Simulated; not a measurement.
Spin states of formaldehyde, started from a rough parent molecule geometry. Each multiplicity (1, 3) was relaxed separately from this start (or a copy with other small noise):

```xyz
4

C     -0.0092     0.0239    -0.0052
O      1.1712    -0.2158    -0.0042
H     -0.7596    -0.8003    -0.0100
H     -0.4025     0.9922     0.0195
```

Charge 0. Energies are electronic, without zero-point terms. Runs at multiplicity 5 are not shown (unconverged, doubtful or too high), so this orders the listed states alone. The multiplicity alone is fixed; the spatial state is the one that the search reached.

### Question
Give the order of the spin states from B3LYP (VWN5)/def2-TZVP (unrestricted).

### Answer
Singlet < triplet. The singlet lies lowest; the triplet follows 67.6 kcal/mol above it.

```
state    ΔE (kcal/mol)  <S²>  point group     bonding  Hessian
-------  -------------  ----  -----------  ----------  -------
singlet            0.0  0.00          C2v  same bonds  minimum
triplet           67.6  2.01           Cs  same bonds  minimum
```

- singlet: Bond lengths (Å): C1–O2 1.199, C1–H3 1.108, C1–H4 1.108; angles (°): O2–C1–H3 122.0, O2–C1–H4 122.0, H3–C1–H4 115.9.
- triplet: Distances (Å): C1–O2 1.302, C1–H3 1.100, C1–H4 1.100; angles (°): O2–C1–H3 114.0, O2–C1–H4 114.1, H3–C1–H4 114.0.
